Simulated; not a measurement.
The input, for the program:

```yaml
crystal:
  periodic: [false, false, false]
  atoms:
    - {symbol: Si, position_ang: [0.025162, -0.085883, 1.172937]}
    - {symbol: P, position_ang: [-0.079386, 0.096295, -1.082923]}
    - {symbol: H, position_ang: [0.992077, 0.664671, 1.907387]}
    - {symbol: H, position_ang: [0.746319, -1.230741, -1.312422]}
basis:
  gaussian: {orbitals: cc-pVDZ}
magnetization: {spin_polarized: false, initial_magnetization: 3}
correlation: {active_space: {ras: {orbitals: [4, 3, 29], electrons: 11, max_holes: 2, max_particles: 2}, fixed_orbitals: true}}
```

```sh
$ dft run in.yaml --threads 1 --pin off --events-out ev --progress --plain --max-ram 2393MiB
```

Output:

```
464 factors; integrals over basis functions are off by at most 9.7e-4 eV
mean field evaluation 1: about -17161.9618 eV, gradient 8.9e0 eV
mean field evaluation 2: about -17161.9850 eV, gradient 9.0e0 eV
mean field evaluation 4: about -17162.9891 eV, gradient 1.4e0 eV
mean field evaluation 8: about -17163.0352 eV, gradient 1.9e-1 eV
mean field -17163.03650192 eV, -630.7299579216 hartree, gradient 2.2e-6 eV, S^2 3.750000; 0 other end points of the search recorded, 0 dependent functions left out
reference -17163.03650192 eV, -630.7299579216 hartree; 17, 14 occupied and 29, 32 virtual orbitals, 464 factors
state -17168.23682272 eV, -630.9210661860 hartree
Total energy: -17168.23682272 eV, -630.9210661860 hartree
```

Ran on 1 thread of Arm Neoverse V1, shared host: 4.5 s wall, 0.18 GiB peak host memory.
